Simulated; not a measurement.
Calculated with an electronic-structure code (gas phase, PBE0-D4/def2-TZVP geometries, no zero-point term in ΔE). CCSD(T)/CBS adds triple-zeta CCSD(T) − MP2 to the extrapolated MP2 energy (def2 sets, frozen cores). This one scheme is used for every species. DFT in def2-TZVPP. Each species was taken in one conformer, which may not be the lowest.

`COC(O)(O)S` + H₂ → `COC(O)S` + H₂O  (hydrogenolysis of a C–O bond)

```tsv
level	ΔE (kcal/mol)	difference from CCSD(T)/CBS
r2SCAN-D4	-8.5	3.5
PBE0-D4	-10.7	1.3
ωB97X-V	-9.6	2.4
ωB97M-V	-9.8	2.2
B2PLYP	-11.9	0.1
PBE	-11.0	1.0
r2SCAN	-8.8	3.2
PBE0	-11.7	0.3
MP2/def2-TZVPP	-11.2	0.8
CCSD/def2-TZVPP	-12.2	-0.2
CCSD(T)/CBS	-12.0	0
```

Largest T1 diagnostic among the species: 0.012.

The D4 term adds +1.8 kcal/mol with B3LYP and +0.9 kcal/mol with PBE0; it sums over pairs of atoms, weighted by their polarisabilities, and B3LYP, whose exchange is more repulsive, gets the larger term. In def2-TZVPP, CCSD(T) changes the Hartree–Fock value by +2.6 kcal/mol (the triples alone add +1.2 kcal/mol) and MP2 changes it by +2.4 kcal/mol.

CCSD(T)/CBS has its own doubt, a few kJ/mol and more with outer-core shells, so smaller differences from it don't rank the levels.

B3LYP here is the variant with VWN-RPA as its local correlation; programs differ in this.

Wall times of runs on species here (2 to 12 atoms): B97M-V/def2-TZVPP single point (3 runs), 0.15 to 11 s each; CCSD(T)/def2-TZVPP single point (4 runs), 0.1 s to 4 min each. They ran on 2 to 4 threads of Intel Xeon 6975P-C or Intel Xeon at 2.8 GHz (where recorded). Some hosts were shared, and the program was a development build.
